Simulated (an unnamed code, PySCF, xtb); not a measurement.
Pair of molecules: HCl (SMILES Cl) (first 2 atoms) with HCl (SMILES Cl); geometry from B3LYP-D3(BJ)/def2-TZVP, rigid monomers moved along the line of their centres of mass till Cl1···H4 is 2.24 Å.
(charge 0, multiplicity 1):
```xyz
4

Cl    -0.1630     0.3794    -0.1016
H      0.9635    -0.2287    -0.1961
Cl     0.3451     0.1519     3.3537
H     -0.0280     0.3372     2.1348
```

Counterpoise-corrected where a basis set is named; no monomer relaxation. Rows marked so take none.

Cores are frozen in the correlated methods. CBS(a, b) extrapolates the correlation energy as X⁻³ and adds the Hartree–Fock energy of set b. Rows in 6-311+G**, 6-31G* carry no dispersion term and start afresh at each structure (6-31G* with six Cartesian d functions).

The values were computed with the unnamed code with Gaussian orbitals; PySCF for 6-311+G** rows, 6-31G* rows, the dispersion terms; xtb for the GFN methods. Values without a source in brackets are computed.

| level | interaction energy (kJ/mol) |
|---|---|
| GFN1-xTB | -9.5 |
| GFN2-xTB | -10.4 |
| HF/aug-cc-pV(T+d)Z | 6.5 |
| BP86/6-31G* (no counterpoise) | ? |
| B3LYP/6-311+G** (no counterpoise) | -2.5 |
| PBE0-D4/def2-TZVPPD | -7.8 |
| MP2/aug-cc-pV(Q+d)Z | ? |
| MP2/CBS(aug-cc-pV(T+d)Z, aug-cc-pV(Q+d)Z) | -7.6 |
| SCS-MP2/aug-cc-pV(T+d)Z | -2.5 |

Question: What belongs in the gaps?

Answer: 
- BP86/6-31G* (no counterpoise), interaction energy (kJ/mol): -4.0
- MP2/aug-cc-pV(Q+d)Z, interaction energy (kJ/mol): -6.9
